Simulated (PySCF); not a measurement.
# Basis-set dependence of excited states

Compound: C5H10O.
SMILES: `CC/C=C/OC`

TDDFT with PBE0 (PySCF), vertical singlets, core orbitals frozen in the response, spherical d and f functions. Isolated species at its PBE0-D3(BJ)/def2-SVP geometry (one conformer only).

Problem. Compare 6-31G*, 6-31+G*, def2-SVP, def2-SVPD, aug-cc-pVDZ and def2-TZVP for this molecule.

Solution. 

```
      basis  functions  diffuse  S1 (eV)  S2 (eV)  S3 (eV)  S4 (eV)  S5 (eV)  LUMO (eV)  α (au)
     6-31G*        104       no     7.21     7.80     8.01     8.28     8.77       1.52    57.7
    6-31+G*        128      yes     5.73     6.03     6.19     6.60     6.65       0.47    65.3
   def2-SVP        134       no     6.99     7.16     7.49     7.67     8.43       1.21    60.1
  def2-SVPD        203      yes     6.10     6.45     6.55     6.88     7.18       0.76    69.4
aug-cc-pVDZ        228      yes     5.37     5.71     5.83     6.04     6.42      -0.02    71.3
  def2-TZVP        246       no     6.51     6.81     7.01     7.09     7.60       0.97    67.7
```

States are compared by their number. Against the largest diffuse basis here (aug-cc-pVDZ, itself not a converged limit), sets without diffuse functions differ by up to 1.85 eV in S1 and 2.35 eV in S5; the smaller diffuse sets differ by up to 0.74 and 0.76 eV. State by state, the largest deviation of a set without diffuse functions is S1 1.85, S2 2.09, S3 2.19, S4 2.24, S5 2.35 eV. The same number needn't mean the same state in each row. Against aug-cc-pVDZ the polarisability deviates by -19% in 6-31G*, -8% in 6-31+G*, -16% in def2-SVP, -3% in def2-SVPD, -5% in def2-TZVP. A single + in a Pople set puts diffuse functions on heavy atoms only.

Wall-clock times with 16 atoms in the input: TDDFT PBE0/6-31G*, 12 s; TDDFT PBE0/def2-SVP, 17 s; TDDFT PBE0/6-31+G*, 27 s; TDDFT PBE0/def2-SVPD, 41 s; TDDFT PBE0/def2-TZVP, 52 s; TDDFT PBE0/aug-cc-pVDZ, 58 s. They ran on one thread (processor not recorded). This isn't a like-for-like benchmark.
